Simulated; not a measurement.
Cubic perovskite KNbO3 (cubic high-temperature phase) was calculated with BLYP (plane waves, PAW).

The run printed, among other lines:

```
Crystal: 5 atoms, lattice volume = 64.303 Å³
Basis set: ecut = 520 eV, 1743 PW (Γ), exchange–correlation on 60×60×60 points (8 copies of the dense FFT grid, shifted against one another)
Bands: 25, of which v1, the nominal top of the filled ones, is band 20 counted from 1 (19 counted from 0)
Symmetry: 48 space group operations
Space group: Pm-3m (ITA 221), of the structure as read, at distance tolerance 4.0e-5 Å
k-points: 35 of 512
Functional: x = b88, c = lyp
SCF iter   1: F=—  HF=-7822.489930 eV  |F-HF|=—  |Δ(HF+E_count)|=         —  Δρ=2.06e-2  dr2=2.05e-1
SCF iter   2: F=—  HF=-7822.446955 eV  |F-HF|=—  |Δ(HF+E_count)|=   4.30e-2  Δρ=6.89e-3  dr2=3.09e-2
  ...
SCF iter   7: F=—  HF=-7822.440689 eV  |F-HF|=—  |Δ(HF+E_count)|=   2.39e-6  Δρ=1.77e-6  dr2=2.34e-9
SCF iter   8: F=-7822.440689 eV  HF=-7822.440689 eV  |F-HF|=8.91e-11  |Δ(HF+E_count)|=  7.13e-10  Δρ=5.28e-7  dr2=1.78e-10
SCF 1 converged in 8 iterations: F = -7822.440689 eV  dr2 = 1.78e-10
SCF converged after 8 iterations
Free energy (F): -7822.440689 eV
Internal energy: -7822.440689 eV  (E = F + TS)
E sigma→0 (E₀):  -7822.440689 eV
Fermi energy:    9.475870 eV
--- Forces (eV/Å), atoms counted from 1 ---
  atom   1  K     -0.00000000     0.00000000     0.00000000
  atom   2  Nb    -0.00000000    -0.00000000     0.00000000
  atom   3  O     -0.00000000    -0.00000000     0.00000000
  atom   4  O      0.00000000    -0.00000000     0.00000000
  atom   5  O      0.00000000    -0.00000000    -0.00000000
--- Stress (GPa, compression-positive) ---
        7.409721       0.000000       0.000000
        0.000000       7.409721       0.000000
        0.000000       0.000000       7.409721
  P = ⅓ Tr σ = 7.4097 GPa (74.097 kbar)
```

Q: Write an input file that could have produced this run (the log leaves some choices open).

A: Several could match; the one computed here: 
Input:
```yaml
crystal:
  lattice:
    - [4.0062946082, 0.0, 0.0]
    - [0.0, 4.0062946082, 0.0]
    - [0.0, 0.0, 4.0062946082]
  atoms:
    - { symbol: K, position: [0.0, 0.0, 0.0] }
    - { symbol: Nb, position: [0.5, 0.5, 0.5] }
    - { symbol: O, position: [0.5, 0.0, 0.5] }
    - { symbol: O, position: [0.0, 0.5, 0.5] }
    - { symbol: O, position: [0.5, 0.5, 0.0] }
basis:
  ecutwfc: 520
  ecutrho_ratio: 4
  xc_grid: 2
kpoints:
  mp_grid: { grid: [8, 8, 8] }
hamiltonian:
  xc: blyp
  dispersion: none
  pseudopotentials: { kind: paw }
scf:
  occupations: { method: fermi_dirac, width: 0.01 }
  convergence: { dr2_threshold: 0.0000000005 }
output:
  forces: true
  stress: true
  eigenvalues: true
```

The cell is one volume of an energy–volume scan, off the minimum.

The PAW data were made under PBE.

Note: held by symmetry at 0 K, a high-temperature phase can be a saddle point.

The result took roughly 6 core-seconds.

The program is an electronic-structure code.
